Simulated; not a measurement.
# NaH₂− (singlet): inputs that go wrong at distance Na1–H2 = 2.894 Å

2 inputs are run for NaH₂− (singlet) as typed; the log has to tell whether the result can be used and what must change.

Computed with an electronic-structure code, Gaussian basis. Level: the settings change from run to run.

### Step 1. The geometry

The geometry derives from a PBE0/def2-TZVPD stationary point (not a proven minimum). One bond is set to the value named and the two fragments are kept rigid. Outer-core shells of the metal stay frozen.

3 atoms, charge -1, spin multiplicity 1.

Atoms are counted from 1 here; the program's logs count them from 0.

Bond lengths: Na1–H3 2.066 Å.

### Step 2. Try 1

in.yaml reads:

```yaml
crystal:
  periodic: [false, false, false]
  atoms:
    - {symbol: Na, position_ang: [0.000000, 0.000000, 0.276080]}
    - {symbol: H, position_ang: [0.000000, 0.000000, -2.617920]}
    - {symbol: H, position_ang: [0.000000, 0.000000, 2.341840]}
basis:
  gaussian: {orbitals: pcseg-2}
total_charge: -1
magnetization: {spin_polarized: false}
correlation: {method: fic_mrcisd_q, electrons: outside_noble_gas}
```

Run with:

```sh
$ dft run in.yaml --threads 1 --pin off --events-out ev --progress --plain --max-ram 2393MiB
```

Output:

```text
Error: this correlation method needs an active space: name one as the reference
```

It took 0.03 s on 1 thread of Intel Xeon Platinum 8259CL at 2.50GHz, shared host.

Diagnosis: The run was refused. This method needs an active space and has none. Fix: add an active_space block.

### Step 3. Try 2

in.yaml reads:

```yaml
crystal:
  periodic: [false, false, false]
  atoms:
    - {symbol: Na, position_ang: [0.000000, 0.000000, 0.276080]}
    - {symbol: H, position_ang: [0.000000, 0.000000, -2.617920]}
    - {symbol: H, position_ang: [0.000000, 0.000000, 2.341840]}
basis:
  gaussian: {orbitals: "6-31G*"}
total_charge: -1
correlation: {method: sc_nevpt2, electrons: outside_noble_gas, active_space: {window: {electrons: 2, orbitals: 2}, states: [{multiplicity: 1, weights: [1, 1]}], root: 2}}
accuracy: high
```

Same command.

Output:

```text
Error: the active space averages no state 2, counted from zero
```

Wall time 0.03 s (1 thread of Intel Xeon Platinum 8259CL at 2.50GHz, shared host).

**Diagnosis.** The run was refused. The root asked for lies beyond the states averaged. To mend it, average more states or name a lower root.

### Step 4. How the runs ended

| try | level | ended | cause | time |
| --- | --- | --- | --- | --- |
| 1 | 'fic_mrcisd_q'/pcseg-2 | refused | this method needs an active space and has none | 0.03 s |
| 2 | NEVPT2(2,2)/6-31G* | refused | the root asked for lies beyond the states averaged | 0.03 s |

2 refused.
